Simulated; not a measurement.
Program: an electronic-structure code. Geometries: PBE0-D4/def2-TZVP. ΔE: electronic, gas phase. CCSD(T)/CBS is the MP2 limit (def2-TZVPP, def2-QZVPP) plus CCSD(T) − MP2 in def2-TZVPP, frozen cores. Functionals use def2-TZVPP. B3LYP here is the variant with VWN-RPA as its local correlation; programs differ in this. One conformer a species, not always the lowest.

Reaction (isomerisation): `CC1N=C1N` → `C=NC(C)=N`

`CC1N=C1N`:

Cartesian coordinates in Å:
```
C 0.238 1.559 0.298
C 0.202 0.404 -0.662
N 1.281 -0.674 -0.562
C 0.099 -0.960 -0.239
N -0.661 -1.970 0.195
H -0.741 2.040 0.380
H 0.546 1.228 1.292
H 0.951 2.316 -0.042
H -0.102 0.658 -1.679
H -0.217 -2.815 0.513
H -1.596 -1.786 0.506
```

`C=NC(C)=N`:

```xyz
11

C    -1.266    1.196    0.657
N    -0.122    0.692    0.811
C     0.497    0.013   -0.250
C     0.644   -1.455   -0.021
N     0.975    0.574   -1.281
H    -1.838    1.108   -0.274
H    -1.720    1.750    1.478
H     1.178   -1.635    0.914
H    -0.338   -1.926    0.073
H     1.188   -1.899   -0.852
H     0.803    1.580   -1.255
```

**Question.** Is it downhill or uphill in electronic energy at CCSD(T)/CBS, and by how much? (An estimate is asked.)

**Answer.** The calculation gave: Downhill: ΔE = -14.9 kcal/mol.

**Question.** What do these levels give: B3LYP-D4, ωB97X-V, PBE, HF/def2-TZVPP, MP2/def2-QZVPP, HF/CBS(def2)? (Best estimate.)

**Answer.** The calculation gave: B3LYP-D4 -15.7, ωB97X-V -11.8, PBE -10.9, HF/def2-TZVPP -18.5, MP2/def2-QZVPP -11.3, HF/CBS(def2) -18.4 kcal/mol.

Largest T1 diagnostic among the species: 0.013.

From PBE to PBE0 (25 % exact exchange), in def2-TZVPP and without D4, ΔE moves by +1.1 kcal/mol. In def2-TZVPP, CCSD(T) changes the Hartree–Fock value by +2.9 kcal/mol (the triples alone add −0.1 kcal/mol) and MP2 changes it by +6.8 kcal/mol.

Wall-clock times of runs on species here (11 atoms): PBE0-D4/def2-TZVPP single point (2 runs), 1.2 to 3.4 s each; B3LYP-D4/def2-TZVPP single point (2 runs), 2.1 to 5.5 s each; wB97X-V/def2-TZVPP single point (2 runs), 2.9 to 8.5 s each; PBE0-D4/def2-TZVP relaxation (2 runs), 20 to 37 s each; CCSD(T)/def2-TZVPP single point (2 runs), 32 s to 1.7 min each; PBE0-D4/def2-TZVP vibrational analysis, 94 s. They ran on 4 threads of Intel Xeon 6975P-C or Intel Xeon Platinum 8259CL (where recorded). Some hosts were shared with other jobs. The program was a development build.
